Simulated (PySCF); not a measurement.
## `Cn1cccc1`: 4 charge schemes on one density

Compound: C5H7N.
Z-matrix (Å and degrees, GFN2-xTB geometry), rows numbered from 1:
```
C 
N   1  1.4344
C   2  1.3583  1  125.62
C   3  1.3684  2  108.67  1  -177.88
C   4  1.4074  3  106.99  2     0.20
C   2  1.3583  1  125.65  3  -177.13
H   1  1.0901  2  109.86  3  -152.13
H   1  1.0951  2  111.16  3    87.71
H   1  1.0902  2  109.90  3   -32.42
H   3  1.0728  2  121.13  1     2.36
H   4  1.0720  3  126.43  2  -179.50
H   5  1.0721  4  126.59  3  -179.75
H   6  1.0729  2  121.13  1    -2.38
```

Density: PBE0/pcSseg-1 (PySCF); schemes: Mulliken, IAO, Hirshfeld and ESP-fitted. Isolated species at its GFN2-xTB geometry, gas phase.

**Question.** Do the Mulliken, IAO, Hirshfeld and ESP-fitted schemes agree on where the charge is highest?

**Answer.** The schemes don't all agree: Mulliken C6 (+0.149); IAO H7 and H9 (+0.157); Hirshfeld H7 and H9 (+0.057); ESP-fitted N2 (+0.369).

**Question.** For which atoms does the sign change between the 4 schemes (beyond +0.03 e in one, beyond −0.03 e in another)?

**Answer.** N2, C3 and C6.

**Question.** At which atom do the 4 schemes differ most?

**Answer.** At N2: from -0.596 (Mulliken) to +0.369 e (ESP-fitted), 0.965 e apart.

**Question.** Tabulate the Mulliken, IAO, Hirshfeld and ESP-fitted charges.

**Answer.** In e:

```csv
atom,environment,Mulliken,IAO,Hirshfeld,ESP-fitted
C1,N-methyl carbon,-0.041,-0.308,-0.050,-0.434
N2,pyrrole-type nitrogen,-0.596,-0.059,-0.005,+0.369
C3,aromatic CH next to a ring nitrogen,+0.148,-0.130,-0.044,-0.349
C4,aromatic CH carbon,-0.177,-0.225,-0.105,-0.221
C5,aromatic CH carbon,-0.177,-0.225,-0.105,-0.250
C6,aromatic CH next to a ring nitrogen,+0.149,-0.129,-0.043,-0.329
H7,methyl hydrogen,+0.120,+0.157,+0.057,+0.149
H8,methyl hydrogen,+0.127,+0.150,+0.049,+0.147
H9,methyl hydrogen,+0.120,+0.157,+0.057,+0.150
H10,aromatic hydrogen,+0.089,+0.152,+0.049,+0.202
H11,aromatic hydrogen,+0.074,+0.154,+0.045,+0.180
H12,aromatic hydrogen,+0.074,+0.154,+0.045,+0.187
H13,aromatic hydrogen,+0.089,+0.152,+0.049,+0.198
```

Mean size of the charges over all atoms: ESP-fitted 0.243 e, IAO 0.166 e, Mulliken 0.153 e, Hirshfeld 0.054 e. Each set sums to the total charge, 0, to within 0.001 e. The Mulliken scheme counts on each atom the diagonal of the density matrix times the overlap matrix over that atom's basis functions. The IAO scheme projects the occupied orbitals on a minimal set of polarised atomic orbitals and counts the electrons in each atom's part of it.

**Question.** How closely do the schemes follow one another over all atoms?

**Answer.** Correlation coefficient and root-mean-square difference: IAO with Hirshfeld 0.95, 0.120 e; IAO with ESP-fitted 0.83, 0.150 e; Hirshfeld with ESP-fitted 0.79, 0.216 e; Mulliken with IAO 0.42, 0.204 e; Mulliken with Hirshfeld 0.41, 0.187 e; Mulliken with ESP-fitted -0.15, 0.353 e.

**Question.** How many electrons does the Mulliken scheme count on N2?

**Answer.** Z − q = 7 − (-0.596) = 7.596.

The run behind these numbers computed NMR shieldings as well. Time: 12 s of wall time. Hardware: an Arm Neoverse V1 with one thread, on a shared host.
